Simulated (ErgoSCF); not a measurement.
# UB3LYP5/6-31G run of CH2NO (SMILES [NH]C=O)

Aim: the vertical doublet–quartet gap of CH2NO at UB3LYP5/6-31G, from 2 runs. 

Program for the calculation: ErgoSCF 3.8.

9 further runs of the same task are left out: 5 that didn't finish, 4 set aside as unsound or not needed.

**1. The system as given**

CH2NO has 5 atoms, charge 0, and is taken as a doublet. As SMILES, `[NH]C=O`. The shape is that of a GFN2-xTB optimisation.

Bond lengths: N1–C2 1.289 Å, C2–O3 1.238 Å, N1–H4 1.014 Å, C2–H5 1.091 Å. Angles: N1–C2–O3 116.9°, N1–C2–H5 118.8°, O3–C2–H5 124.3°, C2–N1–H4 117.7°.

**2. The energy at UB3LYP5/6-31G**

File input.xyz:

```xyz
5
CH2NO
N     -0.692170     0.521270    -0.310490
C      0.378250     0.047220     0.229380
O      0.568680    -1.171090     0.121450
H     -1.307920    -0.128300    -0.787250
H      1.053160     0.730900     0.746910
```

File run.inp:

```
set_nthreads("env")
spin_polarization = 1
scf.max_number_of_iterations = 100
basis = "6-31G"
scf.output_mulliken_pop = 1
charge = 0
tmpdir = "."
scf.use_diagonalization = 1
XC.type = "LMG"
molecule "input.xyz"
run "B3LYP"
```

On the command line:

```console
$ ergo run.inp
```

Log:

```text
[...]
INDF Weighted mixed functional:
[...]
INSC Energy   1 =       -106.95189156005
[...]
INDE E_LUMO =         -0.17585636363
[...]
INSC Energy  32 =       -169.05049570051  ( diff     -0.000000000841055 )
[...]
RESC CONVERGED after  32 iterations.
RESC FINAL ENERGY:       -169.05049570051
RESC FINAL <S2> =          0.75519906006
[...]
INSC SCF: dipole_moment_x [atomic units] =      -0.06541374
INSC SCF: dipole_moment_y [atomic units] =       0.34242970
INSC SCF: dipole_moment_z [atomic units] =       0.02234020
[...]
```

It took 23 s on 1 thread of Intel Xeon at 2.50GHz (Skylake/Cascade Lake), shared host; peak memory 0.27 GiB.

**3. The quartet at the same level**

Changes to input.xyz since step 2:

```diff
@@ -1,3 +1,3 @@
 5
-CH2NO
+
 N     -0.692170     0.521270    -0.310490
```

File ergo.in:

```
set_nthreads(1)
molecule "input.xyz"
tmpdir = "."
scf.max_number_of_iterations = 100
spin_polarization = 3
XC.type = "LMG"
scf.use_diagonalization = 1
basis = "6-31G"
scf.output_mulliken_pop = 1
run "B3LYP"
```

On the command line:

```console
$ ergo < ergo.in
```

Log:

```text
[...]
INDF Weighted mixed functional:
[...]
INSC Energy   1 =       -107.00542772019
[...]
INDE E_LUMO =         -0.18685245332
[...]
INSC Energy  30 =       -168.87223788024  ( diff     -0.000000000000313 )
[...]
RESC CONVERGED after  30 iterations.
RESC FINAL ENERGY:       -168.87223788024
RESC FINAL <S2> =          3.76021291493
[...]
INSC SCF: dipole_moment_x [atomic units] =      -0.42304295
INSC SCF: dipole_moment_y [atomic units] =       0.06029246
INSC SCF: dipole_moment_z [atomic units] =      -0.23620906
[...]
```

Wall time 24 s (1 thread of Intel Xeon at 2.50GHz (Skylake/Cascade Lake), shared host); peak memory 0.27 GiB.

**4. Summary of results**

Level: UB3LYP5/6-31G.

| quantity | value |
| --- | --- |
| doublet: total energy | -169.05050 Eh |
| doublet: dipole moment | 0.89 D |
| doublet: ⟨S²⟩ | 0.755 |
| quartet: total energy | -168.87224 Eh |
| quartet: dipole moment | 1.24 D |
| quartet: ⟨S²⟩ | 3.760 |
| vertical energy of the quartet above the doublet | 4.851 eV |

In words: At this shape the quartet lies 4.85 eV (112 kcal/mol) above the doublet. Mulliken charges (quartet) run from -0.30 on N1 to +0.30 on H4; they depend strongly on the basis.
